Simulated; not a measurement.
Input: A basis named .json is the Basis Set Exchange file of that set.

Input:
```yaml
crystal:
  periodic: [false, false, false]
  atoms:
    - {symbol: C, position_ang: [-0.57228123, 0.00747040, -0.00078176]}
    - {symbol: F, position_ang: [0.71108630, -0.07346237, -0.05506023]}
    - {symbol: H, position_ang: [-0.92248287, 0.17658991, 1.10430640]}
    - {symbol: H, position_ang: [-0.90855118, 1.12961277, 0.01268942]}
    - {symbol: H, position_ang: [-1.13505528, -0.68986378, -0.61676320]}
basis:
  gaussian:
    orbitals: def2-TZVPPD.json
    fitting: {mean_field: def2-universal-jkfit, correlation: def2-TZVPPD-RIFIT.json}
total_charge: 1
magnetization: {spin_polarized: true, initial_magnetization: 1}
correlation: {method: mp2, electrons: outside_noble_gas}
```

Predict the final energy.

-139.07272 Eh (RI-MP2/def2-TZVPPD). The basis has 128 functions.
